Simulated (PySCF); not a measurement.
# One shape, several levels: doublet C2H5N+

Wanted: a comparison of 6 runs (UBLYP/6-311+G**, UCAM-B3LYP/6-311+G**, UM06-L/6-311+G**, UPBE/6-311+G**, UPBE0/6-311+G**, UCCSD(T)/6-311+G**) of doublet C2H5N+. 

Program for the calculation: PySCF 2.14.0.

1 further run of the same task is left out (set aside as unsound or not needed). Runs told in other sessions of the task aren't counted.

**1. The molecule**

C2H5N+: 8 atoms, total charge +1, spin state doublet. SMILES of the parent species: `[H]/N=C\C`. The coordinates come from a PBE0-D4/def2-TZVP relaxation. That shape belongs to the parent species and isn't relaxed for this state.

Bond lengths: C1–C2 1.493 Å, C2–N3 1.263 Å, C1–H4 1.094 Å, C1–H5 1.092 Å, C1–H6 1.094 Å, C2–H7 1.095 Å, N3–H8 1.023 Å. Angles: C1–C2–N3 127.9°, C1–C2–H7 115.5°, N3–C2–H7 116.6°, C2–C1–H4 110.3°, C2–C1–H5 111.6°, C2–C1–H6 110.3°, C2–N3–H8 110.6°, H4–C1–H5 109.0°, H4–C1–H6 106.6°, H5–C1–H6 108.9°.

**2. The energy at UBLYP/6-311+G(d,p) (run 1)**

The input, geometry.xyz:

```xyz
8

C     -0.471200     0.591900    -0.316000
C      0.663100    -0.171000     0.284300
N      0.697800    -1.395000     0.593600
H     -0.168400     1.032800    -1.270700
H     -1.342300    -0.045400    -0.480200
H     -0.756700     1.422800     0.336400
H      1.571900     0.409700     0.476500
H     -0.194200    -1.845700     0.376100
```

The input, calc.py:

```python
from pyscf import gto, dft

mol = gto.M(
    atom='geometry.xyz',
    verbose=3,
    max_memory=1860,
    spin=1,
    charge=1,
    basis='6-311+g**',
)

mf = dft.UKS(mol)
mf.xc = 'blyp'
mf.conv_tol = 1e-10
mf.grids.level = 5
mf.kernel()
if not mf.converged:
    mf = mf.newton().run(mf.mo_coeff, mf.mo_occ)

e_tot = mf.e_tot
print('E(%s) = %.9f' % ('BLYP', e_tot))
```

The run is started by

```bash
$ OMP_NUM_THREADS=1 python calc.py
```

The log of the run:

```text
WARN: HOMO -0.307899934205873 >= LUMO -0.307899934205871

converged SCF energy = -133.570885765429  <S^2> = 0.75490008  2S+1 = 2.0048941
E(BLYP) = -133.570885765
```

Run time: 29 s. Hardware: 1 thread of Arm Neoverse V2, shared host; peak memory 0.49 GiB.

**3. A single-point energy at UCAM-B3LYP/6-311+G(d,p) (run 2)**

The input, input.xyz:

```xyz
8
C2H5N
C     -0.471200     0.591900    -0.316000
C      0.663100    -0.171000     0.284300
N      0.697800    -1.395000     0.593600
H     -0.168400     1.032800    -1.270700
H     -1.342300    -0.045400    -0.480200
H     -0.756700     1.422800     0.336400
H      1.571900     0.409700     0.476500
H     -0.194200    -1.845700     0.376100
```

The input, run.py:

```python
from pyscf import gto, dft

mol = gto.M(
    atom='input.xyz',
    verbose=3,
    spin=1,
    charge=1,
    max_memory=1860,
    basis='6-311+g**',
)

calc0 = dft.UKS(mol, xc='cam-b3lyp')
calc0.conv_tol = 1e-10
calc0.grids.level = 5
calc0.kernel()
if not calc0.converged:
    calc0 = calc0.newton().run(calc0.mo_coeff, calc0.mo_occ)

e_tot = calc0.e_tot
print(f'total energy: {e_tot:.8f} hartree')
```

The run is started by

```bash
$ OMP_NUM_THREADS=1 python run.py
```

The log of the run:

```text
converged SCF energy = -133.544104532938  <S^2> = 0.76023962  2S+1 = 2.0102135
total energy: -133.54410453 hartree
```

It took 47 s on 1 thread of Arm Neoverse V2, shared host; peak memory 0.49 GiB.

**4. The energy at UM06-L/6-311+G(d,p) (run 3)**

The input, calc.py:

```python
from pyscf import gto, dft

molecule = gto.M(
    atom='''
C       -0.471200       0.591900      -0.316000
C        0.663100      -0.171000       0.284300
N        0.697800      -1.395000       0.593600
H       -0.168400       1.032800      -1.270700
H       -1.342300      -0.045400      -0.480200
H       -0.756700       1.422800       0.336400
H        1.571900       0.409700       0.476500
H       -0.194200      -1.845700       0.376100
''',
    charge=1,
    max_memory=1860,
    verbose=3,
    spin=1,
    basis='6-311+g**',
)

ks = dft.UKS(molecule)
ks.xc = 'm06-l'
ks.grids.level = 5
ks.conv_tol = 1e-10
ks.kernel()
if not ks.converged:
    ks = ks.newton().run(ks.mo_coeff, ks.mo_occ)

e_final = ks.e_tot
print('E(%s) = %.9f' % ('M06-L', e_final))
```

The run is started by

```bash
$ OMP_NUM_THREADS=1 python calc.py
```

The log of the run:

```text
WARN: HOMO -0.321986644172291 >= LUMO -0.321986644172284

converged SCF energy = -133.601798634856  <S^2> = 0.76067999  2S+1 = 2.0106516
E(M06-L) = -133.601798635
```

It took 76 s on 1 thread of Arm Neoverse V2, shared host; peak memory 0.55 GiB.

Runs 4 to 5 aren't shown in full; the table further down has their settings and results.

**5. The energy at UCCSD(T)/6-311+G(d,p) (run 6)**

geometry.xyz, as its differences from that of step 2:

```diff
@@ -1,3 +1,3 @@
 8
-
+C2H5N
 C     -0.471200     0.591900    -0.316000
```

The input, run.py:

```python
from pyscf import gto, cc

mol = gto.M(
    atom='geometry.xyz',
    basis='6-311+g**',
    verbose=3,
    max_memory=1860,
    charge=1,
    spin=1,
)

mf = mol.UHF()
mf.conv_tol = 1e-10
mf.kernel()
if not mf.converged:
    mf = mf.newton().run(mf.mo_coeff, mf.mo_occ)

mycc = cc.CCSD(mf, frozen=3)
mycc.kernel()
e_t = mycc.ccsd_t()
e_final = mycc.e_tot + e_t
print('E(%s) = %.9f' % ('CCSD(T)', e_final))
```

The run is started by

```bash
$ OMP_NUM_THREADS=1 python run.py
```

The log of the run:

```text
converged SCF energy = -132.785482799498  <S^2> = 0.83076065  2S+1 = 2.0791928
E(UCCSD) = -133.2484743428715  E_corr = -0.4629915433734749
UCCSD(T) correction = -0.0172950966531262
E(CCSD(T)) = -133.265769440
```

Run time: 2.9 min. Hardware: 1 thread of Arm Neoverse V2, shared host; peak memory 3.3 GiB.

**6. Overview of the runs**

| run | level | integration grid | frozen core orbitals | energy (Eh) | HOMO energy (eV) | LUMO energy (eV) | ⟨S²⟩ | wall time |
| --- | --- | --- | --- | --- | --- | --- | --- | --- |
| 1 | UBLYP/6-311+G** | 5 | – | -133.570886 | -15.21 | -13.74 | 0.755 | 29 s |
| 2 | UCAM-B3LYP/6-311+G** | 5 | – | -133.544105 | -18.11 | -11.32 | 0.760 | 47 s |
| 3 | UM06-L/6-311+G** | 5 | – | -133.601799 | -15.57 | -13.33 | 0.761 | 76 s |
| 4 | UPBE/6-311+G** | 5 | – | -133.448177 | -15.32 | -13.76 | 0.755 | 29 s |
| 5 | UPBE0/6-311+G** | 5 | – | -133.456732 | -16.67 | -12.41 | 0.761 | 33 s |
| 6 | UCCSD(T)/6-311+G** | – | 3 | -133.265769 | -19.55 | -6.67 | 0.831 | 2.9 min |

**7. Outcome**

```
                                                         quantity          value
                                              run 6: total energy  -133.26577 Eh
run 6: HOMO energy (Hartree–Fock orbitals) (highest over α and β)      -19.55 eV
 run 6: LUMO energy (Hartree–Fock orbitals) (lowest over α and β)       -6.67 eV
               run 6: correlation energy (3 core orbitals frozen)     -480.3 mEh
                                            run 6: (T) correction     -17.30 mEh
                         run 6: ⟨S²⟩ of the reference determinant          0.831
                                             run 6: T1 diagnostic          0.032
```

In words: Totals of different functionals can't be ranked against each other. All runs together took 6.5 min, the longest 2.9 min.
